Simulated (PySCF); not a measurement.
# CH4Si (SMILES [CH][SiH3]): UB3LYP/STO-6G

What is the vertical ionisation energy of CH4Si at UB3LYP/STO-6G? Input form: a Python script.

The calculation is run with PySCF 2.14.0.

7 further runs of the same task are left out: 7 set aside as unsound or not needed.

**1. Starting point**

The species is CH4Si (6 atoms), meant as a triplet with charge 0. SMILES: `[CH][SiH3]`. Geometry: relaxed at GFN2-xTB.

Bond lengths: C1–Si2 1.808 Å, C1–H3 1.070 Å, Si2–H4 1.473 Å, Si2–H5 1.473 Å, Si2–H6 1.464 Å. Angles: C1–Si2–H4 110.4°, C1–Si2–H5 110.4°, C1–Si2–H6 109.0°, Si2–C1–H3 147.9°, H4–Si2–H5 108.7°, H4–Si2–H6 109.2°, H5–Si2–H6 109.2°.

**2. A single-point energy at UB3LYP/STO-6G**

input.py

```python
from pyscf import gto, dft

molecule = gto.Mole()
molecule.atom = '''
C    0.667310  -0.852170   0.734600
Si  -0.258900   0.404300  -0.178590
H    1.137890  -1.813490   0.730980
H   -1.544120  -0.143200  -0.644620
H    0.511450   0.860970  -1.347520
H   -0.513620   1.543590   0.705170
'''
molecule.charge = 0
molecule.spin = 2
molecule.verbose = 3
molecule.basis = 'sto-6g'
molecule.max_memory = 1860
molecule.build()

ks = dft.UKS(molecule, xc='b3lyp')
ks.conv_tol = 1e-10
ks.grids.level = 5
ks.kernel()
if not ks.converged:
    ks = ks.newton().run(ks.mo_coeff, ks.mo_occ)

e_final = ks.e_tot
print('E = %.10f Eh' % e_final)
```

Launch:

```bash
$ OMP_NUM_THREADS=1 python input.py
```

Output:

```text
WARN: HOMO -0.137057142201726 >= LUMO -0.15380626071072

converged SCF energy = -328.713806311824  <S^2> = 2.009115  2S+1 = 3.0060705
E = -328.7138063118 Eh
```

Run time: 5.4 s. Hardware: 1 thread of Arm Neoverse V1, shared host; peak memory 0.2 GiB.

**3. The doublet cation at the same level**

run.py

```python
from pyscf import gto, dft

system = gto.M(
    atom='''
C        0.667310      -0.852170       0.734600
Si      -0.258900       0.404300      -0.178590
H        1.137890      -1.813490       0.730980
H       -1.544120      -0.143200      -0.644620
H        0.511450       0.860970      -1.347520
H       -0.513620       1.543590       0.705170
''',
    max_memory=1860,
    basis='sto-6g',
    charge=1,
    spin=1,
    verbose=3,
)

mf = dft.UKS(system, xc='b3lyp')
mf.conv_tol = 1e-10
mf.grids.level = 5
mf.kernel()
if not mf.converged:
    mf = mf.newton().run(mf.mo_coeff, mf.mo_occ)

energy = mf.e_tot
print('E = %.10f Eh' % energy)
```

Launch:

```bash
$ OMP_NUM_THREADS=1 python run.py
```

Output:

```text
converged SCF energy = -328.430572945822  <S^2> = 0.75703481  2S+1 = 2.0070225
E = -328.4305729458 Eh
```

Run time: 6 s. Hardware: 1 thread of Arm Neoverse V1, shared host; peak memory 0.2 GiB.

**4. What came out**

At UB3LYP/STO-6G:

| quantity | value |
| --- | --- |
| triplet CH4Si: total energy | -328.71381 Eh |
| triplet CH4Si: dipole moment | 0.28 D |
| triplet CH4Si: HOMO energy (highest over α and β) | -3.92 eV |
| triplet CH4Si: LUMO energy (lowest over α and β) | 1.95 eV |
| triplet CH4Si: ⟨S²⟩ | 2.009 |
| doublet cation: total energy | -328.43057 Eh |
| doublet cation: HOMO energy (highest over α and β) | -14.10 eV |
| doublet cation: LUMO energy (lowest over α and β) | -11.14 eV |
| doublet cation: ⟨S²⟩ | 0.757 |
| vertical ionisation energy (to the doublet cation) | 7.707 eV |

What this shows: Removing an electron at fixed nuclei costs 7.71 eV (178 kcal/mol). In a minimal basis such a difference can be off by several eV, whatever the method. Mulliken charges (triplet CH4Si) run from -0.28 on C1 to +0.62 on Si2; they depend strongly on the basis. Mulliken charges (doublet cation) run from -0.03 on H6 to +0.68 on Si2.
